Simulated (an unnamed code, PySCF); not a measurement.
Species: C4H5N (charge 0, singlet). 
Coordinates optimised at B3LYP-D3(BJ)/def2-TZVP (unnamed code):
```xyz
10

C     -1.8122    -0.0744     0.0629
C     -0.6993    -1.0628     0.0570
C      0.6056    -0.7788     0.0044
C      1.1118     0.5510    -0.0546
N      1.5346     1.6227    -0.1026
H     -1.4497     0.9516     0.0183
H     -2.4782    -0.2482    -0.7869
H     -2.4197    -0.1928     0.9645
H     -0.9762    -2.1110     0.0994
H      1.3467    -1.5680     0.0047
```
Charge 0, spin multiplicity 1.
Unstable Hartree-Fock reference: C/C=C\C#N.

Wanted: enthalpy of formation at 298 K (from the atomisation energy, B3LYP-D3(BJ)/def2-TZVP harmonic zero-point and thermal terms from PySCF, and the atoms' enthalpies of formation in the G2/97 table; no spin-orbit terms, and no core term in the frozen-core levels), in kcal/mol. Correlated levels leave the core frozen unless marked. Open shells are spin-unrestricted. No spin-orbit coupling. Non-relativistic unless marked X2C. The coupled-cluster limit lacks core correlation, which all-electron functionals hold. CBS(X,Y): correlation extrapolated as X^-3; Hartree-Fock from the larger set. [CCSD(T)-MP2]/basis is that difference in the basis named.

```json
[
 {"level": "HF/aug-cc-pVDZ", "program": "unnamed code", "enthalpy of formation at 298 K (kcal/mol)": "348.6"},
 {"level": "B3LYP-D3(BJ)/def2-TZVPD", "program": "unnamed code + dftd3", "enthalpy of formation at 298 K (kcal/mol)": "31.6"},
 {"level": "PBE0/STO-3G", "program": "unnamed code", "enthalpy of formation at 298 K (kcal/mol)": "-99.4"},
 {"level": "PBE0/6-31G*", "program": "unnamed code", "enthalpy of formation at 298 K (kcal/mol)": "30.9"},
 {"level": "BHLYP-D3(BJ)/def2-TZVPD", "program": "unnamed code + dftd3", "enthalpy of formation at 298 K (kcal/mol)": "71.1"},
 {"level": "r2SCAN0-D4/def2-TZVPD", "program": "unnamed code + dftd4", "enthalpy of formation at 298 K (kcal/mol)": "55.9"},
 {"level": "LC-wPBE-D3(BJ)/def2-TZVPD", "program": "unnamed code + dftd3", "enthalpy of formation at 298 K (kcal/mol)": "33.6"}
]
```

Q: Estimate the value at RI-MP2/CBS(aug-cc-pVTZ,aug-cc-pVQZ)+[CCSD(T)-MP2]/aug-cc-pVTZ as computed with the unnamed code.

A: 38.9 kcal/mol
